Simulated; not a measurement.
Which isomer of CH5NSi gives these data?

These gas-phase data were calculated for one isomer of CH5NSi at BLYP-D3(BJ)/def2-SVP (harmonic, unscaled wavenumbers; equilibrium rotational constants with average atomic masses):

* rotational constants: 40.66, 5.386, 4.906 GHz
* all wavenumbers above 1500 cm⁻¹: 3441, 3025, 2976, 2920, 1908

Candidates:

(1) `C[Si]N`, a singlet
(2) `CN[SiH]`, a singlet
(3) `C=N[SiH3]`, a singlet

Problem. Which structure fits?

Solution. Candidate (2). The band at 3441 cm⁻¹ lies where the N–H stretch is expected; (3) has no mode between 3250 and 3800 cm⁻¹. 1 mode lies between 3250 and 3800 cm⁻¹, one for each N–H bond, while (1) has 2.

The same quantities for all candidates:

|  | rotational constants (GHz) | wavenumbers above 1500 cm⁻¹ | E above the lowest, BLYP-D3(BJ)/def2-SVP (kcal/mol) |
| --- | --- | --- | --- |
| (1) | 18.92, 7.285, 5.438 | 3513, 3400, 3011, 2997, 2919 | 0.0 |
| (2) | 40.66, 5.386, 4.906 | 3441, 3025, 2976, 2920, 1908 | 12.4 |
| (3) | 41.07, 5.623, 5.254 | 2947, 2839, 2181, 2181, 2104, 1694 | 11.4 |

Each candidate is one conformer. Programs: an electronic-structure code.

Cost: 6 timed runs behind this (inputs of 8 atoms) took 9.3 to 48 s of wall time each (median 46 s), on one thread of Arm Neoverse V1. Launch command: `dft run input.yaml --threads 1 --pin off --max-ram 2610MiB --events-out events.jsonl --progress --plain --runs-dir runs`. The hosts were shared, and the program was a development build.
